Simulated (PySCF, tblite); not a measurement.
## A complex of phosphonium and formic acid

A gas-phase complex of phosphonium and formic acid; charge +1, singlet. The structure comes from a short search (6 tight-binding starts) and was relaxed by PBE0-D3(BJ)/def2-SVPD; another way of binding may lie lower. No frequency run checks that it is a minimum.

Parts: 1 = phosphonium ([PH4+]), atoms 1–5, charge +1; 2 = formic acid (O=CO), atoms 6–10.

Coordinates in Å:
```
P1      0.163   -0.113   -0.065
H2      0.647   -0.763    1.088
H3     -0.480   -1.060   -1.003
H4     -0.728    0.883    0.382
H5      1.262    0.563   -0.631
O6     -2.172   -3.532   -3.306
C7     -1.392   -2.575   -2.901
O8     -1.328   -2.183   -1.747
H9     -2.696   -3.894   -2.571
H10    -0.793   -2.158   -3.728
```

```json
{"contact": "H3···O8", "kind (by geometry)": "weak hydrogen bond", "distance (Å)": "1.592", "angle (°)": "168"}
```

Deforming the relaxed parts to their shape here costs 3.7 kcal/mol, which the interaction energies leave out.

Interaction energies are complex less parts, with the parts frozen as they stand in it; counterpoise-corrected, in kcal/mol (PySCF).

(1) How strongly do the parts interact, level by level?

(2) What holds them together? Decompose the wB97M-D3(BJ)/def2-TZVPD energy: frozen parts, their antisymmetrised product, then relaxation.

The parts were also relaxed and run alone, at the levels used for the complex: shieldings by PBE0/pcSseg-2.

Values alone: P1–H3 bond (Å): 1.409; shielding of H3 (ppm): 25.15; shielding of O8 (ppm): -110.2; shielding of P1 (ppm): 435.3.

(3) How do these values change when the complex forms?

Answers

(1) 
```json
{"level": "wB97M-D3(BJ)/def2-TZVPD", "interaction": "-18.55", "superposition error removed": "-0.06"}
{"level": "PBE0-D3(BJ)/def2-TZVPD", "interaction": "-20.21", "superposition error removed": "-0.08"}
```

(2) electrostatic -25.9, Pauli repulsion +29.7, orbital relaxation -21.3, dispersion correction -1.1 kcal/mol, which sum to the value before the counterpoise correction; the Pauli term holds the exchange-correlation of the frozen density too. Of the attraction, 54 % is electrostatic, 44 % is orbital relaxation, 2 % is dispersion correction.

(3) 
| property | alone | in the complex | change |
| --- | --- | --- | --- |
| P1–H3 bond (Å) | 1.409 | 1.480 | +0.071 |
| shielding of H3 (ppm) | 25.15 | 15.71 | -9.44 |
| shielding of O8 (ppm) | -110.2 | -69.6 | +40.6 |
| shielding of P1 (ppm) | 435.3 | 460.4 | +25.1 |

Density functionals tend to overstate the lengthening and the red shift of so strongly bound an X–H bond.

The 3 runs behind this took 2.5 min in all, one thread each of Arm Neoverse N1 on a shared host, launched as `OMP_NUM_THREADS=1 python cluster_run.py task.json out`.
